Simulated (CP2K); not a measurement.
# C2H5NO (Acetaldoxime) at PBE/TZV2P-MOLOPT-PBE-GTH (core potential), part 2 of 2

CP2K 2026.2.

### Step 3. The distorted shape at the same level

Input file molecule.xyz:

```xyz
9

C     -1.312093     0.278007     0.367237
C     -0.471743    -0.529423    -0.551503
N      0.789067    -0.432543    -0.508823
O      1.400087    -1.259653    -1.437463
H     -1.932513    -0.370443     0.992977
H     -0.373670     1.207730     1.329990
H     -1.991993     0.922567    -0.197753
H     -0.944563    -1.208023    -1.265093
H      2.334907    -1.087543    -1.296943
```

Input file run.inp:

```
&GLOBAL
  PROJECT_NAME run
  RUN_TYPE ENERGY
  PRINT_LEVEL MEDIUM
&END

&FORCE_EVAL
  METHOD QS
  &DFT
    BASIS_SET_FILE_NAME BASIS_MOLOPT_UZH
    POTENTIAL_FILE_NAME POTENTIAL_UZH
    CHARGE 0
    MULTIPLICITY 1
    &QS
      METHOD GPW
      EPS_DEFAULT 1.0E-10
    &END
    &MGRID
      CUTOFF 400
      REL_CUTOFF 50
      NGRIDS 4
    &END
    ! no periodic images
    &POISSON
      PERIODIC NONE
      POISSON_SOLVER MULTIPOLE
    &END
    &SCF
      SCF_GUESS ATOMIC
      EPS_SCF 1.0E-06
      MAX_SCF 100
      ADDED_MOS 10
      &DIAGONALIZATION
        ALGORITHM STANDARD
      &END
      &MIXING
        METHOD PULAY_MIXING
        ALPHA 0.3
        NBUFFER 8
      &END
    &END
    &XC
      &XC_FUNCTIONAL PBE
      &END
    &END
    ! extra output
    &PRINT
      &MOMENTS
        PERIODIC F
        REFERENCE COM
        MAX_MOMENT 1
      &END
      &MO ON
        ENERGIES T
        OCCUPATION_NUMBERS T
        NDIGITS 6
        &EACH
          QS_SCF 0
        &END
        ADD_LAST NUMERIC
      &END
      &HIRSHFELD OFF
      &END
    &END
  &END
  &SUBSYS
    &CELL
      ABC [angstrom] 11.3 9.5 9.8
      PERIODIC NONE
    &END
    &TOPOLOGY
      COORD_FILE_NAME molecule.xyz
      COORD_FILE_FORMAT XYZ
      &CENTER_COORDINATES
      &END
    &END
    &KIND C
      BASIS_SET TZV2P-MOLOPT-PBE-GTH-q4
      POTENTIAL GTH-PBE-q4
    &END
    &KIND N
      BASIS_SET TZV2P-MOLOPT-PBE-GTH-q5
      POTENTIAL GTH-PBE-q5
    &END
    &KIND O
      BASIS_SET TZV2P-MOLOPT-PBE-GTH-q6
      POTENTIAL GTH-PBE-q6
    &END
    &KIND H
      BASIS_SET TZV2P-MOLOPT-PBE-GTH-q1
      POTENTIAL GTH-PBE-q1
    &END
  &END
&END
```

Command:

```console
$ OMP_NUM_THREADS=1 cp2k.psmp -i run.inp -o run.out
```

Standard output:

```text
CP2K| version string:                                       CP2K version 2026.2
 CP2K| Input file name                                                   run.inp

 GLOBAL| Basis set file name                                    BASIS_MOLOPT_UZH
 GLOBAL| Potential file name                                       POTENTIAL_UZH
 GLOBAL| Coordinate file name                                       molecule.xyz
 GLOBAL| Method name                                                        CP2K
 GLOBAL| Project name                                                        run
 GLOBAL| Run type                                                         ENERGY
 GLOBAL| FFT library                                                       FFTW3
 GLOBAL| Diagonalization library                                       ScaLAPACK
 GLOBAL| Global print level                                               MEDIUM
 GLOBAL| Total number of message passing processes                             1
 GLOBAL| Number of threads for this process                                    1
 GLOBAL| CPU model name                                                  UNKNOWN

 CELL| Volume [angstrom^3]:                                          1052.030000
 CELL| Vector a [angstrom]:      11.300     0.000     0.000   |a| =    11.300000
 CELL| Vector b [angstrom]:       0.000     9.500     0.000   |b| =     9.500000
 CELL| Vector c [angstrom]:       0.000     0.000     9.800   |c| =     9.800000
 CELL| Angle (b,c), alpha [degree]:                                    90.000000
 CELL| Angle (a,c), beta  [degree]:                                    90.000000
 CELL| Angle (a,b), gamma [degree]:                                    90.000000
 CELL| Numerically orthorhombic:                                             YES
 CELL| Periodicity                                                          NONE

 GENERATE|  Preliminary Number of Bonds generated:                             0
 GENERATE|  Achieved consistency in connectivity generation.

 PW_GRID| Information for grid number                                          1
 PW_GRID| Cutoff [a.u.]                                                     24.9
 PW_GRID| spherical cutoff:                                                   NO
 PW_GRID|   Bounds   1              0      49                Points:          50
 PW_GRID|   Bounds   2              0      49                Points:          50
 PW_GRID|   Bounds   3              0      49                Points:          50
 PW_GRID| Volume element (a.u.^3)  0.5680E-01     Volume (a.u.^3)      7099.4504
 PW_GRID| Grid span                                                    HALFSPACE

 DFT| Spin restricted Kohn-Sham (RKS) calculation                            RKS
 DFT| Multiplicity                                                             1
 DFT| Number of spin states                                                    1
 DFT| Charge                                                                   0
 DFT| Self-interaction correction (SIC)                                       NO
 DFT| Cutoffs: density                                              1.000000E-10
 DFT|          gradient                                             1.000000E-10
 DFT|          tau                                                  1.000000E-10
 DFT|          cutoff_smoothing_range                               0.000000E+00
 DFT| XC density smoothing                                                  NONE
 DFT| XC derivatives                                                          PW

 FUNCTIONAL| PBE:

 QS| Method:                                                                 GPW
 QS| Density plane wave grid type                        NON-SPHERICAL FULLSPACE
 QS| Number of grid levels:                                                    4
 QS| Density cutoff [a.u.]:                                                200.0
 QS| Multi grid cutoff [a.u.]: 1) grid level                               200.0
 QS|                           2) grid level                                66.7
 QS|                           3) grid level                                22.2
 QS|                           4) grid level                                 7.4
 QS| Grid level progression factor:                                          3.0
 QS| Relative density cutoff [a.u.]:                                        25.0
 QS| Interaction thresholds: eps_pgf_orb:                                1.0E-05
 QS|                         eps_filter_matrix:                          0.0E+00
 QS|                         eps_core_charge:                            1.0E-12
 QS|                         eps_rho_gspace:                             1.0E-10
 QS|                         eps_rho_rspace:                             1.0E-10
 QS|                         eps_gvg_rspace:                             1.0E-05
 QS|                         eps_ppl:                                    1.0E-02
 QS|                         eps_ppnl:                                   1.0E-07

 ATOMIC KIND INFORMATION

  1. Atomic kind: C                                     Number of atoms:       2

     Orbital Basis Set                                   TZV2P-MOLOPT-PBE-GTH-q4

       Number of orbital shell sets:                                           1
       Number of orbital shells:                                               9
       Number of primitive Cartesian functions:                                5
[... 181 lines left out ...]
 Energy components [Hartree]           Total Energy ::           -5.282044589276
[... 1 line left out ...]
                                     Kinetic Energy ::            3.394620915655
[... 2 lines left out ...]
                                        Core Energy ::           -8.294411848339
[... 1 line left out ...]
                                     Coulomb Energy ::            4.390815230518
[... 1 line left out ...]
                       Local Pseudopotential Energy ::          -12.387857835263
[... 22 lines left out ...]
                  Iteration          Convergence                     Energy [au]
[... 10 lines left out ...]
                                        Band Energy ::           -2.055889234957
[... 1 line left out ...]
                                   Potential Energy ::          -16.291341391457
[... 2 lines left out ...]
                                          XC Energy ::           -2.163003654562
[... 1 line left out ...]
                       Total Pseudopotential Energy ::          -22.323521655049
[... 1 line left out ...]
                    Nonlocal Pseudopotential Energy ::            0.949630638034
[... 30 lines left out ...]
 Energy components [Hartree]           Total Energy ::          -15.655143728266
[... 1 line left out ...]
                                     Kinetic Energy ::           11.764067744793
[... 2 lines left out ...]
                                        Core Energy ::          -26.135412074763
[... 1 line left out ...]
                                     Coulomb Energy ::           13.634266781516
[... 1 line left out ...]
                       Local Pseudopotential Energy ::          -39.243587898829
[... 21 lines left out ...]
                  Iteration          Convergence                     Energy [au]
[... 7 lines left out ...]
                                        Band Energy ::           -0.198799540676
[... 1 line left out ...]
                                   Potential Energy ::           -0.887017633158
[... 2 lines left out ...]
                                          XC Energy ::           -0.244447840446
[... 1 line left out ...]
                       Total Pseudopotential Energy ::           -0.960851778720
[... 1 line left out ...]
                    Nonlocal Pseudopotential Energy ::            0.000000000000
[... 22 lines left out ...]
  Decoupling Energy:                                               0.0000084427
[... 3 lines left out ...]
  Decoupling Energy:                                              -0.0000227642
[... 3 lines left out ...]
  Decoupling Energy:                                              -0.0000466912
[... 3 lines left out ...]
  Decoupling Energy:                                              -0.0000587358
[... 3 lines left out ...]
  Decoupling Energy:                                              -0.0000654190
[... 3 lines left out ...]
  Decoupling Energy:                                              -0.0000700737
[... 3 lines left out ...]
  Decoupling Energy:                                              -0.0000710348
[... 3 lines left out ...]
  Decoupling Energy:                                              -0.0000711699
[... 3 lines left out ...]
  Decoupling Energy:                                              -0.0000712315
[... 3 lines left out ...]
  Decoupling Energy:                                              -0.0000712431
[... 3 lines left out ...]
  Decoupling Energy:                                              -0.0000712466
[... 2 lines left out ...]
  *** SCF run converged in    21 steps ***

  Electronic density on regular grids:        -23.9999999986        0.0000000014
  Core density on regular grids:               23.9999999987       -0.0000000013
  Total charge density on r-space grids:        0.0000000001
  Total charge density g-space grids:           0.0000000001

  Overlap energy of the core charge distribution:               0.00000145739854
  Self energy of the core charge distribution:               -100.08412786552441
  Core Hamiltonian energy:                                     29.69671865531332
  Hartree energy:                                              41.34551608425817
  Exchange-correlation energy:                                -11.15165082482408

  Total energy:                                               -40.19354249337845

 MO| EIGENVALUES AND OCCUPATION NUMBERS
 MO|
 MO|  Index      Eigenvalue [a.u.]        Eigenvalue [eV]             Occupation
 MO|      1              -1.008422             -27.440570               2.000000
 MO|      2              -0.797342             -21.696791               2.000000
 MO|      3              -0.654006             -17.796420               2.000000
[... 18 lines of this table left out ...]
 MO|     22               0.151915               4.133826               0.000000
 MO| Sum:                                                              24.000000
 MO| E(Fermi):           -0.223351 a.u.         -6.077687 eV
 MO| Band gap:            0.182847 a.u.          4.975521 eV

 !-----------------------------------------------------------------------------!
                     Mulliken Population Analysis

 #  Atom  Element  Kind  Atomic population                           Net charge
       1     C        1          3.921141                              0.078859
       2     C        1          3.575637                              0.424363
       3     N        2          5.102258                             -0.102258
[... 5 lines of this table left out ...]
       9     H        4          0.898042                              0.101958
 # Total charge                             24.000000                  0.000000

 !-----------------------------------------------------------------------------!

 ELECTRIC/MAGNETIC MOMENTS
  Reference Point [Bohr]             10.64397614      8.07277422      8.31251498
  Charges
    Electronic=    -24.00000000    Core=    24.00000000    Total=     0.00000000
  Dipoles are based on the traditional operator.
  Dipole moment [Debye]
    X= -0.6423762E+00 Y= -0.1303389E+00 Z= -0.1100204E+00  Total=      0.6646352

 ENERGY| Total FORCE_EVAL ( QS ) energy [hartree]            -40.193542493378452

 MEMORY| Estimated peak process memory [MiB]                                1373

 -------------------------------------------------------------------------------
 ----                             MULTIGRID INFO                            ----
 -------------------------------------------------------------------------------
 count for grid        1:          62411          cutoff [a.u.]          200.00
 count for grid        2:          28565          cutoff [a.u.]           66.67
 count for grid        3:          13936          cutoff [a.u.]           22.22
 count for grid        4:           5624          cutoff [a.u.]            7.41
 total gridlevel count  :         110536

 -------------------------------------------------------------------------------
 -                                                                             -
 -                                T I M I N G                                  -
 -                                                                             -
 -------------------------------------------------------------------------------
 SUBROUTINE                       CALLS  ASD         SELF TIME        TOTAL TIME
                                MAXIMUM       AVERAGE  MAXIMUM  AVERAGE  MAXIMUM
 CP2K                                 1  1.0    0.065    0.065   25.396   25.396
 qs_energies                          1  2.0    0.000    0.000   24.928   24.928
 scf_env_do_scf                       1  3.0    0.000    0.000   24.498   24.498
 scf_env_do_scf_inner_loop           21  4.0    0.002    0.002   24.498   24.498
 qs_ks_update_qs_env                 21  5.0    0.000    0.000   19.161   19.161
 rebuild_ks_matrix                   21  6.0    0.000    0.000   19.159   19.159
 qs_ks_build_kohn_sham_matrix        21  7.0    0.002    0.002   19.159   19.159
 qs_vxc_create                       21  8.0    0.000    0.000   14.430   14.430
 xc_vxc_pw_create                    21  9.0    0.186    0.186   14.429   14.429
 fft_wrap_pw1pw2                    383 10.1    0.006    0.006   12.001   12.001
 fft_wrap_pw1pw2_200                254 11.4    0.088    0.088   11.558   11.558
 xc_rho_set_and_dset_create          21 10.0    0.123    0.123    9.287    9.287
 fft3d_s                            384 12.1    7.250    7.250    7.258    7.258
 xc_pw_derive                       126 11.0    0.001    0.001    6.604    6.604
 xc_functional_eval                  21 11.0    0.000    0.000    6.497    6.497
 -------------------------------------------------------------------------------

 -------------------------------------------------------------------------------
```

It took 26 s on 1 thread of Arm Neoverse V2, shared host; peak memory 1.3 GiB.

### Step 4. Summary of results

The summary covers parts 1 to 2.

Level: PBE/TZV2P-MOLOPT-PBE-GTH (core potential).

| quantity | value |
| --- | --- |
| first shape: total energy | -40.26521 Eh |
| first shape: dipole moment | 0.65 D |
| first shape: HOMO energy | -5.99 eV |
| first shape: LUMO energy | -0.91 eV |
| first shape: HOMO–LUMO gap | 5.08 eV |
| distorted shape: total energy | -40.19354 Eh |
| distorted shape: dipole moment | 0.66 D |
| distorted shape: HOMO energy | -6.08 eV |
| distorted shape: LUMO energy | -1.10 eV |
| distorted shape: HOMO–LUMO gap | 4.98 eV |
| energy change with the C1–H6 bond stretched from 1.090 to 1.635 Å | 1.950 eV |

**Reading.** With the C1–H6 bond stretched from 1.090 to 1.635 Å the energy rises by 1.95 eV (188 kJ/mol). The first shape isn't relaxed at this level, so the change isn't measured from a minimum.
